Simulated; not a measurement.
**[H···H···SiH], doublet: transfer scan**

Starting geometry:

```xyz
4

H    -2.3974    0.0479    0.0000
H    -1.6524    0.0479    0.0000
Si    0.1266    0.0479    0.0000
H     0.5230   -1.4316    0.0000
```

From there H2 is moved from one fragment to the other while all else, the fragments' distance too, stays fixed; atoms are numbered as listed. Energies are in kcal/mol, counted from the starting geometry at the same level.

Basis cc-pVTZ. Correlated methods freeze the noble-gas cores. R marks a restricted (for open shells ROHF) determinant, U an unrestricted one. Active spaces: valence = (7e, 7o) chosen from the atoms' valence shells.

Unrestricted rows (U) aren't spin-pure: their determinants' ⟨S²⟩ exceeds S(S+1) by up to 0.38, so they mix in states of higher spin. Coupled cluster chose its determinant by trial CCSD, here up to 0.76 eV above the lowest Hartree–Fock solution of its kind, and MP2 stands on that determinant too. A value is left out where its run failed or describes another state than the reference as far as symmetry and spin tell, or, spin-broken singlets apart, can't be checked.

Full CI isn't at hand for all of this; UCCSDT(Q) serves as the reference, and is uncertain by about the last step of the cluster series. The frozen core follows each run's orbitals, which can shift R against U totals by a few meV.

| distance H1-H2 (Å) | UCCSDT(Q) | error UMP2 | error RCCSD | error UCCSD(T) | error UCCSDT | error RCCSDT(Q) | error CASSCF (valence space) |
| --- | --- | --- | --- | --- | --- | --- | --- |
| 0.693 | 0.5 | -0.3 | -0.1 | 0.0 | 0.0 | 0.0 | -0.1 |
| 0.745 | 0.0 | 0.0 | 0.0 | 0.0 | 0.0 | 0.0 | 0.0 |
| 0.793 | 1.5 | 0.4 | 0.2 | 0.0 | 0.0 | 0.0 | 0.1 |
| 0.842 | 4.5 | 1.0 | 0.4 | 0.1 | 0.0 | 0.0 | 0.3 |
| 0.890 | 8.4 | 2.4 | 0.6 | 0.2 | 0.0 | 0.0 | 0.5 |
| 0.939 | 13.1 | 5.4 | 0.9 | 0.4 | 0.1 | 0.0 | 0.7 |
| 0.987 | 18.3 | 8.7 | 1.2 | 0.7 | 0.1 | 0.0 | 0.8 |
| 1.036 | 24.0 | 3.6 | 1.7 | 0.4 | 0.1 | 0.0 | 0.8 |
| 1.084 | 30.0 | – | 2.2 | 0.5 | 0.1 | 0.0 | 0.4 |

Errors are those of relative energies. In total energy the starting point itself misses UCCSDT(Q) by: UMP2 22.9, RCCSD 3.5, UCCSD(T) 0.7, UCCSDT 0.1, RCCSDT(Q) 0.0, CASSCF (valence space) 68.1 kcal/mol.

Spread of the error over the points with a reference, to 1.084 Å (largest less smallest): RCCSDT(Q) 0.0, UCCSDT 0.2, UCCSD(T) 0.8, CASSCF (valence space) 0.9, RCCSD 2.4, UMP2 9.0 (8 of 9 points) kcal/mol.

Run times: 152 timed runs behind this (inputs of 4 atoms) took 1.3 s to 2.1 min of wall time each (median 4.3 s), on one thread of Arm Neoverse V1. Of these: CCSD(T)/cc-pVTZ (18 runs), 3.5 to 25 s each; CCSDT(Q)/cc-pVTZ (18 runs), 94 s to 2.1 min each. Launch command: `dft run in.yaml --threads 1 --pin off --events-out ev --progress --plain --max-ram 2393MiB`. This isn't a like-for-like benchmark. The hosts were shared, so the times are rough. The program was a development build.
